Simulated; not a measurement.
This script for vertical energies of changing the electron count of C₄H₆O, SMILES C=CCC=O with the program's Python interface holds a mistake.

The script, `c4h6o_ip.py`:
```python
"""Removing and adding an electron on C4H6O at fixed geometry."""

from dataclasses import dataclass

import dft as az
from ase import Atoms


@dataclass
class RunConfig:
    xc: str = "pbe"
    dispersion: str = "d3bj"


cfg = RunConfig()


def single_point(molecule, charge=0, unpaired=0):
    calc = (
        molecule.calculation()
        .functional(cfg.xc, dispersion=cfg.dispersion)
    )
    if charge:
        calc = calc.charge(charge)
    if unpaired:
        calc = calc.spin("collinear", total=unpaired)
    return calc.run(threads=1).report["free_energy_ev"]

atoms = Atoms(["C", "C", "C", "C", "O", "H", "H", "H", "H", "H", "H"], positions=[
    (-1.7765, -0.3381, -0.0913),
    (-0.5816, -0.6105, 0.2136),
    (0.646, -0.0926, -0.4705),
    (1.4139, 0.8309, 0.4232),
    (1.6565, 2.0515, 0.1515),
    (-2.62, -0.738, 0.443),
    (-2.0399, 0.3361, -0.9205),
    (-0.3535, -1.3211, 1.0734),
    (1.3018, -0.9048, -0.7434),
    (0.3717, 0.4327, -1.4223),
    (1.8068, 0.381, 1.3514),
])
system = az.Crystal.molecule_from_ase(atoms)

# total-energy differences at one geometry
parent = single_point(system, 0, 0)
cation = single_point(system, 1, 1)
print(f"E(N)   = {parent:.5f} eV")
print(f"E(N-1) = {cation:.5f} eV  (1 unpaired)")
print(f"vertical ionisation energy {cation - parent:.3f} eV")
anion = single_point(system, -1, 1)
print(f"E(N+1) = {anion:.5f} eV  (1 unpaired)")
print(f"vertical electron affinity {parent - anion:.3f} eV" + ("" if anion < parent else " (unbound in this basis)"))
print(f"fundamental gap IP - EA = {cation + anion - 2 * parent:.3f} eV")
```

Running `python c4h6o_ip.py` prints:
```text
Traceback (most recent call last):
  File "c4h6o_ip.py", line 45, in <module>
    parent = single_point(system, 0, 0)
  File "c4h6o_ip.py", line 27, in single_point
    return calc.run(threads=1).report["free_energy_ev"]
           ~~~~~~~~^^^^^^^^^^^
  ...
dft.RefusalError: crystal.periodic: [false, false, false] — plane waves serve no molecule in free space; run it in a periodic box (the manual's SCF settings, § Molecules in a box). Leave crystal.periodic out and type crystal.lattice, kpoints, scf.occupations.method, an open shell's moments and, for an ion, output.charged_corrections. Or set basis.gaussian
```
(Library frames cut from the traceback.)

What is wrong, and how is it mended?

The fault: no basis is stated. The correction:

Script `c4h6o_ip.py`:
```python
"""Removing and adding an electron on C4H6O at fixed geometry."""

from dataclasses import dataclass

import dft as az
from ase import Atoms


@dataclass
class RunConfig:
    basis_set: str = "def2-SVPD"
    xc: str = "pbe"
    dispersion: str = "d3bj"


cfg = RunConfig()


def single_point(molecule, charge=0, unpaired=0):
    calc = (
        molecule.calculation()
        .basis(gaussian=cfg.basis_set)
        .functional(cfg.xc, dispersion=cfg.dispersion)
    )
    if charge:
        calc = calc.charge(charge)
    if unpaired:
        calc = calc.spin("collinear", total=unpaired)
    return calc.run(threads=1).report["free_energy_ev"]

atoms = Atoms(["C", "C", "C", "C", "O", "H", "H", "H", "H", "H", "H"], positions=[
    (-1.7765, -0.3381, -0.0913),
    (-0.5816, -0.6105, 0.2136),
    (0.646, -0.0926, -0.4705),
    (1.4139, 0.8309, 0.4232),
    (1.6565, 2.0515, 0.1515),
    (-2.62, -0.738, 0.443),
    (-2.0399, 0.3361, -0.9205),
    (-0.3535, -1.3211, 1.0734),
    (1.3018, -0.9048, -0.7434),
    (0.3717, 0.4327, -1.4223),
    (1.8068, 0.381, 1.3514),
])
system = az.Crystal.molecule_from_ase(atoms)

# total-energy differences at one geometry
parent = single_point(system, 0, 0)
cation = single_point(system, 1, 1)
print(f"E(N)   = {parent:.5f} eV")
print(f"E(N-1) = {cation:.5f} eV  (1 unpaired)")
print(f"vertical ionisation energy {cation - parent:.3f} eV")
anion = single_point(system, -1, 1)
print(f"E(N+1) = {anion:.5f} eV  (1 unpaired)")
print(f"vertical electron affinity {parent - anion:.3f} eV" + ("" if anion < parent else " (unbound in this basis)"))
print(f"fundamental gap IP - EA = {cation + anion - 2 * parent:.3f} eV")
```

After the fix:

Output of `python c4h6o_ip.py`:
```text
E(N)   = -6279.55877 eV
E(N-1) = -6270.26731 eV  (1 unpaired)
vertical ionisation energy 9.291 eV
E(N+1) = -6279.04427 eV  (1 unpaired)
vertical electron affinity -0.515 eV (unbound in this basis)
fundamental gap IP - EA = 9.806 eV
```

Notes:
- Total energies depend on the basis set; only differences at equal settings carry meaning.
- The geometry is a force-field or estimated start, not a minimum of this method, and the basis set is short of its limit. All parts are taken at fixed geometry, without zero-point energy. At an unrelaxed start these energies can be a whole eV from those at the minimum, and a small affinity can change sign.
- A negative electron affinity means that the anion is unbound here; its size hangs on the basis and tends to about zero as the basis grows, and so does its part in any gap built on it.
- Timing: 32 s on 1 thread of Arm Neoverse V1, with other jobs on the host, peak memory 0.35 GiB.
